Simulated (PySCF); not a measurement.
# Peak assignment

Mapped SMILES: `[CH3:1][CH2:2][C:3](=[O:4])[O:5][CH3:6]`. Hydrogens are named by the atom that carries them.

How the numbers were obtained: shielding tensors at PBE0/pcSseg-1 (GIAO), GFN2-xTB structure, in PySCF 2.14 (gas phase, single conformer, non-relativistic, equivalent nuclei averaged).

Shifts are taken against calculated references (same method and geometry level): 13C (186.93 ppm) and 1H (31.72 ppm) against TMS.

(1) Assign these signals to the numbered atoms. 13C{1H} NMR (computed): δ 181.2 (C), 53.6 (CH3), 30.3 (CH2), 10.6 (CH3).

(2) Assign these signals to the numbered atoms. 1H NMR (300 MHz, computed): δ 3.85 (s, 3H), 2.34 (q, 2H), 1.12 (t, 3H).

Answers

(1) 
```tsv
δ (ppm)	atoms	environment	reason
181.2	C3	ester carbonyl carbon	it is a carbonyl in resonance with an O or N lone pair, the region of acids, esters and amides
53.6	C6	methyl carbon bonded to O	the inductive effect lowers its shielding
30.3	C2	sp3 CH2 α to a carbonyl	the adjacent C=O deshields it moderately
10.6	C1	methyl carbon	a saturated carbon with 1 carbon neighbour and no heteroatom attached
```

(2) 
3.85 → H(C6), hydrogen on a methyl carbon bonded to O: its carbon carries O, an electronegative neighbour
2.34 → H(C2), hydrogen on an sp3 CH2 α to a carbonyl: α to C=O
1.12 → H(C1), hydrogen on a methyl carbon

Shifts are as computed. Against solution values, carbons near 30 ppm lie about +3 ppm off and those near 130 ppm about +5 ppm. Of 246 compounds with measured shifts, 49 miss one by over three times the rms of a fit or turn the order of signals round; such compounds aren't used in these exercises. Multiplicities follow the n + 1 count of equivalent neighbours, as no J values were calculated; m marks all less simple cases, F and P coupling included.

Cost: the PBE0/pcSseg-1 NMR shielding run behind this (14 atoms in its input) took 11 s on one thread (processor not recorded).
